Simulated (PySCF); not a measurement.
Compound: C₅H₆O.
SMILES: `Cc1ccco1`

The closed-shell ground state was solved at several levels (PySCF, density fitting, gas phase, non-relativistic). Geometry: PBE0-D3(BJ)/def2-TZVP; no solvent, vibrations or thermal averaging.

```tsv
level	basis functions	total energy (Eh)	HOMO (eV)	LUMO (eV)	gap (eV)	dipole (D)
KT3/pcSseg-2	300	-273.6391	-5.29	-0.54	4.75	0.58
PBE0/pcSseg-2	300	-269.1330	-6.33	0.38	6.71	0.61
wB97X-D/pcSseg-2	300	-269.3543	-8.12	2.18	10.30	0.61
```

Question: What might B97-2/pcSseg-2 (300 basis functions) give for the same quantities?

Answer: Total energy -269.3498 Eh, HOMO -6.08 eV, LUMO 0.33 eV, gap 6.41 eV, dipole 0.61 D.

Question: Over all these levels, which gives the widest orbital gap and which the narrowest?

Answer: wB97X-D/pcSseg-2 (range-separated hybrid) has the widest, 10.30 eV, and KT3/pcSseg-2 (GGA) the narrowest, 4.75 eV. From the narrowest to the widest the HOMO moves by -2.83 eV and the LUMO by +2.72 eV.

Question: In the pcSseg-2 basis, how does the gap go with the fixed share of exact exchange?

Answer: KT3 (0 %) 4.75 eV; B97-2 (21 %) 6.41 eV; PBE0 (25 %) 6.71 eV. Each rise in the share widens the gap here.

Question: How far do the dipole and the HOMO energy spread over the levels?

Answer: The dipole runs from 0.58 to 0.61 D (mean 0.60 D) and the HOMO from -8.12 to -5.29 eV.

wB97X-D is run here without its empirical dispersion term; that term would change no orbital, density or response property at a fixed geometry.

Wall times with 12 atoms in the input: B97-2/pcSseg-2 NMR shielding, 32 s; PBE0/pcSseg-2 NMR shielding, 35 s; wB97X-D/pcSseg-2 NMR shielding, 43 s; KT3/pcSseg-2 NMR shielding, 52 s. They ran on one thread of Arm Neoverse V1. This isn't a like-for-like benchmark. The hosts were shared with other jobs.
